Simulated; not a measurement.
Input for the program: R-CCSD(T)/aug-cc-pVDZ on C2H2 (SMILES C#C) with ghost functions.

Input:
```yaml
crystal:
  periodic: [false, false, false]
  atoms:
    - {symbol: C, position_ang: [-0.35763048, 0.50946882, 3.80432734]}
    - {symbol: C, position_ang: [0.34636870, -0.45511777, 3.72008459]}
    - {symbol: H, position_ang: [-0.98218368, 1.36615916, 3.88301038]}
    - {symbol: H, position_ang: [0.97101078, -1.31212242, 3.64506894]}
basis:
  gaussian:
    orbitals: aug-cc-pVDZ
    ghost_atoms:
      - {symbol: C, position_ang: [0.02740433, -0.06384661, -1.16162393]}
      - {symbol: C, position_ang: [-0.01756274, 0.00859907, 0.03286184]}
      - {symbol: H, position_ang: [0.06687761, -0.12775417, -2.22156615]}
      - {symbol: H, position_ang: [-0.05588855, 0.07136604, 1.09553516]}
magnetization: {spin_polarized: false}
correlation: {method: ccsd_t, electrons: outside_noble_gas}
scf: {lower_state_search: off}
```

The head of its log:

```
WARN dft: RAYON_NUM_THREADS=1 ignored (pool sized by the plan → 1); use --threads N
Functional definition: HF
these checks for a lower state are left out or cut short: stability, starts, cluster_reference, orbital_swaps, neighbouring_geometries, increment
integrals: 0.22 GiB planned
1068 factors; integrals over basis functions are off by at most 9.7e-4 eV
mean field: 0.22 GiB planned
mean field evaluation 1: about -2089.0914 eV, gradient 2.3e1 eV
mean field evaluation 2: about -2089.0916 eV, gradient 2.3e1 eV
mean field evaluation 4: about -2090.6097 eV, gradient 1.6e0 eV
mean field evaluation 8: about -2090.6197 eV, gradient 3.7e-5 eV
mean field -2090.61966803 eV, -76.8288557273 hartree, gradient 3.0e-6 eV, S^2 0.000000; 0 other end points of the search recorded, 0 dependent functions left out
2 core orbitals not correlated
reference -2090.61966803 eV, -76.8288557273 hartree; 5, 5 occupied and 121, 121 virtual orbitals, 1068 factors
```

Q: Give the final energy of this run.

A: -77.1201 hartree (reference determinant -76.8289, T1 diagnostic 0.012).
